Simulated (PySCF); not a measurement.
**CH5B− (SMILES [BH2-]C) at UHF/ma-def2-SVP (density fitting, ddCOSMO acetone, max memory mb 1860)**

We compute energy and one-electron properties of CH5B−. 

The calculation is run with PySCF 2.14.0.

## Step 1: The molecule

CH5B− has 7 atoms, charge -1, and is taken as a doublet. As SMILES, `[BH2-]C`. The shape comes from GFN2-xTB, which is rough for such elements, and wasn't checked as a minimum.

Bond lengths: B1–C2 1.642 Å, B1–H3 1.245 Å, B1–H4 1.245 Å, C2–H5 1.102 Å, C2–H6 1.114 Å, C2–H7 1.102 Å. Angles: B1–C2–H5 112.7°, B1–C2–H6 114.9°, B1–C2–H7 112.6°, C2–B1–H3 113.3°, C2–B1–H4 113.3°, H5–C2–H6 104.9°, H5–C2–H7 105.8°, H6–C2–H7 104.9°, H3–B1–H4 112.0°.

## Step 2: Energy and one-electron properties at UHF/ma-def2-SVP (density fitting, ddCOSMO acetone, max memory mb 1860)

calc.py

```python
from pyscf import gto, solvent
from pyscf import df

mol = gto.M(
    atom=[
    ('B', (-0.367620, -0.876680, 0.296410)),
    ('C', (0.129860, 0.657930, -0.010930)),
    ('H', (0.566410, -1.652080, 0.572900)),
    ('H', (-1.111250, -1.340120, -0.587590)),
    ('H', (0.713810, 1.090030, 0.817870)),
    ('H', (0.779370, 0.770230, -0.909000)),
    ('H', (-0.710590, 1.350700, -0.179660)),
],
    basis='ma-def2-svp',
    max_memory=1860,
    spin=1,
    charge=-1,
    verbose=4,
)

myscf = mol.UHF()
myscf = myscf.density_fit(auxbasis=df.aug_etb(mol, beta=2.0))
myscf = myscf.ddCOSMO()
myscf.with_solvent.eps = 20.493  # acetone
myscf.damp = 0.2
myscf.diis_start_cycle = 8
myscf.conv_tol = 1e-10
myscf.kernel()
if not myscf.converged:
    myscf = myscf.newton().run(myscf.mo_coeff, myscf.mo_occ)

e_final = myscf.e_tot
print('E(%s) = %.9f' % ('HF', e_final))
myscf.analyze()
quad = myscf.quad_moment()
```

Run with:

```
$ OMP_NUM_THREADS=1 python calc.py
```

The log of the run:

```text
PySCF version 2.14.0

[INPUT] num. atoms = 7
[INPUT] num. electrons = 17
[INPUT] charge = -1
[INPUT] spin (= nelec alpha-beta = 2S) = 1
[INPUT] symmetry False subgroup None
[INPUT] Mole.unit = angstrom
[INPUT] Symbol           X                Y                Z      unit          X                Y                Z       unit  Magmom
[INPUT]  1 B     -0.367620000000  -0.876680000000   0.296410000000 AA   -0.694701117913  -1.656685098884   0.560133720582 Bohr   0.0
[INPUT]  2 C      0.129860000000   0.657930000000  -0.010930000000 AA    0.245399834536   1.243307509135  -0.020654706541 Bohr   0.0
[INPUT]  3 H      0.566410000000  -1.652080000000   0.572900000000 AA    1.070359774215  -3.121978735871   1.082624096763 Bohr   0.0
[INPUT]  4 H     -1.111250000000  -1.340120000000  -0.587590000000 AA   -2.099958155923  -2.532459774052  -1.110384173533 Bohr   0.0
[INPUT]  5 H      0.713810000000   1.090030000000   0.817870000000 AA    1.348905404976   2.059858167560   1.545550305498 Bohr   0.0
[INPUT]  6 H      0.779370000000   0.770230000000  -0.909000000000 AA    1.472795849702   1.455523752924  -1.717761047230 Bohr   0.0
[INPUT]  7 H     -0.710590000000   1.350700000000  -0.179660000000 AA   -1.342820486855   2.552453076450  -0.339508195539 Bohr   0.0

[... 58 lines left out ...]
Solvent Energy = -0.0936416924367213
[... 11 lines left out ...]
Solvent Energy = -0.0918059402538616
[... 11 lines left out ...]
Solvent Energy = -0.092242702224673
[... 11 lines left out ...]
Solvent Energy = -0.092413531939509
[... 11 lines left out ...]
Solvent Energy = -0.0924905329089625
[... 11 lines left out ...]
Solvent Energy = -0.0925325255688857
[... 11 lines left out ...]
Solvent Energy = -0.0925346608821189
[... 11 lines left out ...]
Solvent Energy = -0.0925351721476885
[... 7 lines left out ...]
converged SCF energy = -65.4266143028134  <S^2> = 0.75585343  2S+1 = 2.0058449
[... 3 lines left out ...]
Nuclear Repulsion Energy =              30.809888886909295
[... 1 line left out ...]
Two-electron Energy =                   55.178261073278222
[... 1 line left out ...]
DFT Exchange-Correlation Energy =      -10.965561844049176
[... 4 lines left out ...]
MO #2   energy= -7.51364932932321  | -7.50112186590265  occ= 1 | 1
[... 2 lines left out ...]
MO #46  energy= 2.65260630538712   | 2.65314745487305   occ= 0 | 0
[... 40 lines left out ...]
spin_pop of  1 C 3dx2-y2    0.00003
spin_pop of  2 H 1s       -0.03004
spin_pop of  2 H 2s        0.00011
spin_pop of  3 H 1s       -0.03008
spin_pop of  3 H 2s        0.00012
spin_pop of  4 H 1s        0.00490
spin_pop of  4 H 2s        0.00009
spin_pop of  5 H 1s        0.03769
spin_pop of  5 H 2s        0.00169
spin_pop of  6 H 1s        0.00475
spin_pop of  6 H 2s        0.00009
 ** Mulliken Spin Density (per atom)  **
spin density of  0 B =      1.05451
spin density of  1 C =     -0.04383
spin density of  2 H =     -0.02993
spin density of  3 H =     -0.02997
spin density of  4 H =      0.00499
spin density of  5 H =      0.03938
spin density of  6 H =      0.00484
 ** Mulliken pop alpha/beta on meta-lowdin orthogonal AOs **
 ** Mulliken pop       alpha | beta **
pop of  0 B 1s        0.99995 | 0.99994
pop of  0 B 2s        0.52386 | 0.38801
pop of  0 B 3s        0.01705 | 0.00092
[... 43 lines of this table left out ...]
In total             9.00000 | 8.00000
 ** Mulliken atomic charges   ( Nelec_alpha | Nelec_beta ) **
charge of  0B =     -0.54588  (     3.30020      2.24569 )
charge of  1C =     -0.32543  (     3.14080      3.18463 )
charge of  2H =     -0.12446  (     0.54727      0.57719 )
charge of  3H =     -0.12412  (     0.54707      0.57704 )
charge of  4H =      0.04228  (     0.48136      0.47637 )
charge of  5H =      0.03552  (     0.50193      0.46255 )
charge of  6H =      0.04209  (     0.48137      0.47653 )

WARN: System has nonzero charge -1; the dipole moment is origin-dependent.
Location of origin: [0. 0. 0.]

Dipole moment(X, Y, Z, Debye):  2.18427,  4.51235, -1.94991
Traceless quadrupole moment (Debye*A):
```

Run time: 6.9 s. Hardware: 1 thread of Arm Neoverse N1, shared host; peak memory 0.2 GiB.

Atomic charges (e):

```
atom  Mulliken
  B1    -0.382
  C2    -0.798
  H3    -0.146
  H4    -0.145
  H5    +0.158
  H6    +0.156
  H7    +0.157
```

## Step 3: What came out

At UHF/ma-def2-SVP (density fitting, ddCOSMO acetone, max memory mb 1860):

| quantity | value |
| --- | --- |
| total energy | -65.42661 Eh |
| HOMO energy (highest over α and β) | -5.54 eV |
| LUMO energy (lowest over α and β) | 2.01 eV |
| solvent term in the energy | -243.0 kJ/mol |
| ⟨S²⟩ | 0.756 |

What this shows: Mulliken charges run from -0.80 on C2 to +0.16 on H5; they depend strongly on the basis.
